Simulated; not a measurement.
Geometry optimisation, RKS revPBE-D4/def2-SVP.

input.yaml

```yaml
crystal:
  periodic: [false, false, false]
  atoms:
    - { symbol: S, position_ang: [0.4306, -0.3659, -2.6778] }
    - { symbol: H, position_ang: [-0.4285, 0.356, -3.3828] }
    - { symbol: H, position_ang: [-0.2107, -0.1284, -1.5434] }
    - { symbol: O, position_ang: [0.3131, -0.486, 2.2712] }
    - { symbol: C, position_ang: [0.0786, 0.3928, 1.3215] }
    - { symbol: O, position_ang: [-0.6553, 0.2302, 0.3875] }
    - { symbol: H, position_ang: [-0.1862, -1.3088, 2.1222] }
    - { symbol: H, position_ang: [0.6584, 1.31, 1.5016] }
basis:
  gaussian: { orbitals: def2-SVP }
hamiltonian:
  xc: revpbe
  dispersion: d4
relax:
  f_tol: 0.02
  max_steps: 40
scf:
  lower_state_search: "off"
```

Launched with:

```bash
$ dft run input.yaml --threads 1 --pin off --max-ram 2048MiB --backend cpu --events-out ev --progress --plain --runs-dir out
```

Task: Where does it end, and by what steps?

Result: The forces met the threshold. After 26 steps the energy has fallen by 0.197 eV; H8 moved furthest, 1.21 Å.

```tsv
step	energy less start (eV)	largest force component (eV/Å)	accepted
0	0.0000	1.527	yes
1	-0.0983	0.703	yes
2	-0.1043	0.533	yes
3	-0.1066	0.361	yes
4	-0.1126	0.131	yes
5	-0.1140	0.080	yes
6	-0.1176	0.245	yes
7	-0.1193	0.220	yes
8	-0.1227	0.335	yes
9	-0.1253	0.494	yes
10	-0.1318	0.339	yes
11	-0.1437	0.456	yes
12	-0.1482	0.200	yes
13	-0.1418	0.719	no
14	-0.1567	0.077	yes
15	-0.1647	0.190	yes
16	-0.1658	0.373	yes
17	-0.1567	0.584	no
18	-0.1812	0.209	yes
19	-0.1896	0.076	yes
20	-0.1941	0.167	yes
21	-0.1957	0.087	yes
22	-0.1964	0.090	yes
23	-0.1969	0.048	yes
24	-0.1970	0.033	yes
25	-0.1971	0.036	yes
26	-0.1972	0.008	yes
```

```xyz
8
Properties=species:S:1:pos:R:3
S 0.566 0.232 -2.589
H -0.547 1.009 -2.684
H -0.022 -0.563 -1.645
O 0.144 0.156 2.316
C 0.094 -0.053 0.985
O -0.531 -0.947 0.443
H -0.411 -0.544 2.728
H 0.709 0.710 0.446
```

Whether the end is a true minimum wasn't checked by a vibrational analysis.

Run time: 86 s on 1 thread of Intel(R) Xeon(R) Processor @ 2.50GHz (Skylake/Cascade Lake), with other jobs on the host, peak memory 0.13 GiB.
